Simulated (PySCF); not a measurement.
## Redox energetics: trifluoromethyl

Parent: trifluoromethyl, `F[C](F)F` (CF3•, doublet). Atom numbers as in the mapped SMILES `[F:1][C:2]([F:3])[F:4]`.

Computed at ωB97X-D3(BJ)/ma-def2-TZVP // PBE0-D3(BJ)/ma-def2-SVP with PySCF (density fitting, grid level 2). ωB97X-D3(BJ) is ωB97X-V with D3(BJ) in place of VV10. Zero-point and thermal terms (298.15 K, 1 bar) come from unscaled PBE0-D3(BJ)/ma-def2-SVP harmonic frequencies, with soft modes damped to free rotors in the entropy.

Frontier levels of the parent: HOMO -10.41 eV, LUMO -0.49 eV.

Oxidation to the singlet cation:
- Vertical ionisation energy (electronic): 11.06 eV
- Adiabatic ionisation energy (with zero-point energy): 9.13 eV
- Adiabatic, electronic part: 9.06 eV
- Vertical gap at the product's structure: 7.18 eV
- Inner reorganisation energy (four-point): 3879 meV
- Relaxation of product / of parent: 1996 / 1883 meV
- Largest changes of atomic charge: C2 0.44, F1 0.19, F3 0.19, F4 0.19
- Distances that move most (Å): C2–F3 1.312 → 1.229; F1–C2 1.312 → 1.229; C2–F4 1.311 → 1.229

Vertical ionisation energy to the triplet cation: 15.91 eV. This state was not relaxed.

Reduction to the singlet anion:
- Vertical electron affinity (electronic): 0.35 eV
- Adiabatic electron affinity (with zero-point energy): 1.80 eV
- Adiabatic, electronic part: 1.72 eV
- Vertical gap at the product's structure: 2.91 eV
- Inner reorganisation energy (four-point): 2552 meV
- Relaxation of product / of parent: 1368 / 1184 meV
- Largest changes of atomic charge: C2 -0.53, F4 -0.16, F3 -0.16, F1 -0.16
- Distances that move most (Å): C2–F4 1.311 → 1.418; C2–F3 1.312 → 1.418; F1–C2 1.312 → 1.417

Vertical electron affinity to the triplet anion: -1.29 eV. The extra electron is not bound at this structure, the number hangs on the basis, and the ion was not relaxed.

Against the Active Thermochemical Tables (version 1.112): ionisation energy to the singlet cation 9.06 (computed 9.13, error 0.07); electron affinity to the singlet anion 1.80 (computed 1.80, error 0.00) eV.

Measured values (NIST Chemistry WebBook, evaluated or the median of agreeing entries): adiabatic ionisation energy 9.21 eV (computed 9.13, difference -0.08); adiabatic electron affinity 1.82 eV (computed 1.80, difference -0.02).

Timing: the PySCF run behind this (4 atoms in its input) needed 2 min on one thread of Arm Neoverse V1, with a peak memory of 0.5 GiB. The host was shared with other jobs.
